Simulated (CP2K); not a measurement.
**N2H4 (hydrazine) at wB97X/cc-pVTZ**

What is the energy change on altering one bond length of N2H4 (hydrazine) at wB97X/cc-pVTZ? 

Program for the calculation: CP2K 2026.2.

**1. Starting point**

N2H4: 6 atoms, total charge 0, spin state singlet. As SMILES, `NN`. Geometry: relaxed at PBE0-D4/def2-TZVP. This is one conformer, not always the lowest.

Bond lengths: N1–N2 1.415 Å, N1–H3 1.014 Å, N1–H4 1.011 Å, N2–H5 1.014 Å, N2–H6 1.011 Å. Angles: N1–N2–H5 112.7°, N1–N2–H6 108.2°, N2–N1–H3 112.7°, N2–N1–H4 108.2°, H5–N2–H6 108.3°, H3–N1–H4 108.3°.

**2. A single-point energy at wB97X/cc-pVTZ**

calc.inp

```
&GLOBAL
  PROJECT_NAME calc
  RUN_TYPE ENERGY
  PRINT_LEVEL MEDIUM
&END GLOBAL
&FORCE_EVAL
  METHOD Quickstep
  &DFT
    BASIS_SET_FILE_NAME ./cc_pvtz.basis
    POTENTIAL_FILE_NAME POTENTIAL
    &QS
      METHOD GAPW
      EPS_DEFAULT 1.0E-10
    &END QS
    &MGRID
      CUTOFF 280
      REL_CUTOFF 50
      NGRIDS 4
    &END MGRID
    &POISSON
      PERIODIC NONE
      POISSON_SOLVER MULTIPOLE
    &END POISSON
    &SCF
      SCF_GUESS ATOMIC
      EPS_SCF 1.0E-06
      MAX_SCF 50
      &OT
        MINIMIZER DIIS
        PRECONDITIONER FULL_SINGLE_INVERSE
      &END OT
      &OUTER_SCF
        EPS_SCF 1.0E-06
        MAX_SCF 10
      &END OUTER_SCF
    &END SCF
    &XC
      &XC_FUNCTIONAL
        &HYB_GGA_XC_WB97X
        &END HYB_GGA_XC_WB97X
      &END XC_FUNCTIONAL
      &HF
        FRACTION 1.0
        &SCREENING
          EPS_SCHWARZ 1.0E-10
        &END SCREENING
        &INTERACTION_POTENTIAL
          POTENTIAL_TYPE MIX_CL
          SCALE_COULOMB 0.157706
          SCALE_LONGRANGE 0.842294
          OMEGA 0.3
        &END INTERACTION_POTENTIAL
        &MEMORY
          MAX_MEMORY 1050
        &END MEMORY
      &END HF
    &END XC
    &PRINT
      &MOMENTS
        PERIODIC F
        REFERENCE COM
        MAX_MOMENT 1
      &END MOMENTS
      &MO_CUBES
        NLUMO 1
        NHOMO -1
        WRITE_CUBE F
      &END MO_CUBES
      &LOWDIN ON
      &END LOWDIN
      &HIRSHFELD OFF
      &END HIRSHFELD
      &MO_MOLDEN ON
        NDIGITS 8
        NLUMO 1
      &END MO_MOLDEN
    &END PRINT
  &END DFT
  ! structure
  &SUBSYS
    ! vacuum box
    &CELL
      ABC 8.5 9.5 8.6
      PERIODIC NONE
    &END CELL
    &COORD
      N     -0.135100    -0.701700     0.195900
      N      0.447300     0.583800     0.089900
      H     -1.076200    -0.737600    -0.180500
      H      0.438700    -1.352200    -0.322700
      H      0.103900     1.104700    -0.709700
      H      0.221500     1.102900     0.927100
    &END COORD
    &TOPOLOGY
      &CENTER_COORDINATES
      &END CENTER_COORDINATES
    &END TOPOLOGY
    &KIND N
      BASIS_SET cc-pVTZ
      POTENTIAL ALL
      LEBEDEV_GRID 194
      RADIAL_GRID 100
    &END KIND
    &KIND H
      BASIS_SET cc-pVTZ
      POTENTIAL ALL
      LEBEDEV_GRID 194
      RADIAL_GRID 100
    &END KIND
  &END SUBSYS
&END FORCE_EVAL
```

Launch:

```console
$ OMP_NUM_THREADS=1 cp2k.psmp calc.inp > calc.out
```

What it wrote:

```text
CP2K| version string:                                       CP2K version 2026.2
[...]
 GLOBAL| Method name                                                        CP2K
[...]
 GLOBAL| Run type                                                         ENERGY
[...]
 DFT| Spin restricted Kohn-Sham (RKS) calculation                            RKS
 DFT| Multiplicity                                                             1
[...]
 DFT| Charge                                                                   0
[...]
 FUNCTIONAL| HYB_GGA_XC_WB97X:
[...]
 QS| Method:                                                                GAPW
[...]
 QS| Density cutoff [a.u.]:                                                140.0
[...]
 QS| Relative density cutoff [a.u.]:                                        25.0
[...]
                             - Atoms:                                          6
[...]
                             - Spherical basis functions:                    116
[...]
 Number of electrons:                                                         18
[...]
     1 OT DIIS     0.80E-01   10.5     0.55965672       -96.4631214286 -9.65E+01
[...]
     4 OT DIIS     0.80E-01    0.9     0.00000075      -111.8810327977 -1.86E-11
  *** SCF run converged in     4 steps ***
[...]
  Overlap energy of the core charge distribution:               0.00000077628358
  Self energy of the core charge distribution:               -101.24104932184676
  Core Hamiltonian energy:                                    -12.49157515588649
  Hartree energy:                                              34.04757608258303
  Exchange-correlation energy:                                 -3.71517363137444
  Hartree-Fock Exchange energy:                                -4.69062669568163
[...]
                     Mulliken Population Analysis
 #  Atom  Element  Kind  Atomic population                           Net charge
       1     N        1          7.308194                             -0.308194
       2     N        1          7.307884                             -0.307884
       3     H        2          0.853059                              0.146941
       4     H        2          0.837952                              0.162048
       5     H        2          0.854493                              0.145507
       6     H        2          0.838418                              0.161582
 # Total charge                             18.000000                 -0.000000
[...]
  Dipole moment [Debye]
    X= -0.1374132E+01 Y=  0.5153327E+00 Z= -0.1256178E+01  Total=      1.9317843
[...]
 HOMO - LUMO gap [eV] :   12.977807
 ENERGY| Total FORCE_EVAL ( QS ) energy [hartree]           -111.881032797690935
[...]
```

Wall time 1.8 min (1 thread of Arm Neoverse V1, shared host); peak memory 0.56 GiB.

**3. The distorted shape at the same level**

job.inp

```
&GLOBAL
  PROJECT_NAME job
  RUN_TYPE ENERGY
  PRINT_LEVEL MEDIUM
&END
&FORCE_EVAL
  METHOD Quickstep
  &DFT
    BASIS_SET_FILE_NAME ./cc_pvtz.basis
    POTENTIAL_FILE_NAME POTENTIAL
    &QS
      METHOD GAPW
      EPS_DEFAULT 1.0E-10
    &END
    &MGRID
      CUTOFF 280
      REL_CUTOFF 50
      NGRIDS 4
    &END
    &POISSON
      PERIODIC NONE
      POISSON_SOLVER MULTIPOLE
    &END
    &SCF
      SCF_GUESS ATOMIC
      EPS_SCF 1.0E-07
      MAX_SCF 150
      ADDED_MOS 5
      &DIAGONALIZATION
        ALGORITHM STANDARD
      &END
      &MIXING
        METHOD DIRECT_P_MIXING
        ALPHA 0.4
      &END
    &END
    &XC
      &XC_FUNCTIONAL
        &HYB_GGA_XC_WB97X
        &END
      &END
      &HF
        FRACTION 1.0
        &SCREENING
          EPS_SCHWARZ 1.0E-10
        &END
        &INTERACTION_POTENTIAL
          POTENTIAL_TYPE MIX_CL
          SCALE_COULOMB 0.157706
          SCALE_LONGRANGE 0.842294
          OMEGA 0.3
        &END
        &MEMORY
          MAX_MEMORY 1050
        &END
      &END
    &END
    &PRINT
      &MOMENTS
        PERIODIC F
        REFERENCE COM
        MAX_MOMENT 1
      &END
      &MO ON
        ENERGIES T
        OCCUPATION_NUMBERS T
        NDIGITS 6
        &EACH
          QS_SCF 0
        &END
        ADD_LAST NUMERIC
      &END
      &LOWDIN ON
      &END
      &HIRSHFELD OFF
      &END
    &END
  &END
  &SUBSYS
    &CELL
      ABC 8.7 9.7 8.6
      PERIODIC NONE
    &END
    &COORD
      N     -0.307240    -0.506550     0.351480
      N      0.275160     0.778950     0.245480
      H     -1.248340    -0.542450    -0.024920
      H      0.438700    -1.352200    -0.322700
      H     -0.068240     1.299850    -0.554120
      H      0.049360     1.298050     1.082680
    &END
    &TOPOLOGY
      &CENTER_COORDINATES
      &END
    &END
    &KIND N
      BASIS_SET cc-pVTZ
      POTENTIAL ALL
      LEBEDEV_GRID 194
      RADIAL_GRID 100
    &END
    &KIND H
      BASIS_SET cc-pVTZ
      POTENTIAL ALL
      LEBEDEV_GRID 194
      RADIAL_GRID 100
    &END
  &END
&END
```

Launch:

```console
$ OMP_NUM_THREADS=1 cp2k.psmp job.inp > job.out
```

What it wrote:

```text
CP2K| version string:                                       CP2K version 2026.2
[...]
 GLOBAL| Method name                                                        CP2K
[...]
 GLOBAL| Run type                                                         ENERGY
[...]
 DFT| Spin restricted Kohn-Sham (RKS) calculation                            RKS
 DFT| Multiplicity                                                             1
[...]
 DFT| Charge                                                                   0
[...]
 FUNCTIONAL| HYB_GGA_XC_WB97X:
[...]
 QS| Method:                                                                GAPW
[...]
 QS| Density cutoff [a.u.]:                                                140.0
[...]
 QS| Relative density cutoff [a.u.]:                                        25.0
[...]
                             - Atoms:                                          6
[...]
                             - Spherical basis functions:                    116
[...]
 Number of electrons:                                                         18
[...]
     1 P_Mix/Diag. 0.40E+00   10.5     1.03973271      -112.0537454089 -1.12E+02
[...]
    18 DIIS/Diag.  0.28E-07    1.0     0.00000003      -111.8381136061  4.26E-14
  *** SCF run converged in    18 steps ***
[...]
  Overlap energy of the core charge distribution:               0.00000057163778
  Self energy of the core charge distribution:               -101.24104932184676
  Core Hamiltonian energy:                                    -12.77835604536246
  Hartree energy:                                              34.33251389046925
  Exchange-correlation energy:                                 -3.64527313030375
  Hartree-Fock Exchange energy:                                -4.66356461615597
[...]
                     Mulliken Population Analysis
 #  Atom  Element  Kind  Atomic population                           Net charge
       1     N        1          7.335736                             -0.335736
       2     N        1          7.289550                             -0.289550
       3     H        2          0.844036                              0.155964
       4     H        2          0.838035                              0.161965
       5     H        2          0.854843                              0.145157
       6     H        2          0.837801                              0.162199
 # Total charge                             18.000000                 -0.000000
[...]
  Dipole moment [Debye]
    X= -0.1358753E+01 Y=  0.6552457E+00 Z= -0.1224599E+01  Total=      1.9429873
 ENERGY| Total FORCE_EVAL ( QS ) energy [hartree]           -111.838113606100862
[...]
```

Run time: 28 s. Hardware: 1 thread of Arm Neoverse V1, shared host; peak memory 0.57 GiB.

**4. Results**

At wB97X/cc-pVTZ:

| quantity | value |
| --- | --- |
| first shape: total energy | -111.88103 Eh |
| first shape: dipole moment | 1.93 D |
| first shape: HOMO energy | -9.58 eV |
| first shape: LUMO energy | 3.40 eV |
| first shape: HOMO–LUMO gap | 12.98 eV |
| distorted shape: total energy | -111.83811 Eh |
| distorted shape: dipole moment | 1.94 D |
| distorted shape: HOMO energy | -9.46 eV |
| distorted shape: LUMO energy | 2.70 eV |
| distorted shape: HOMO–LUMO gap | 12.17 eV |
| energy change with the N1–H4 bond stretched from 1.011 to 1.314 Å | 1.168 eV |

In words: With the N1–H4 bond stretched from 1.011 to 1.314 Å the energy rises by 1.17 eV (27 kcal/mol). The first shape isn't relaxed at this level, so the change isn't measured from a minimum.
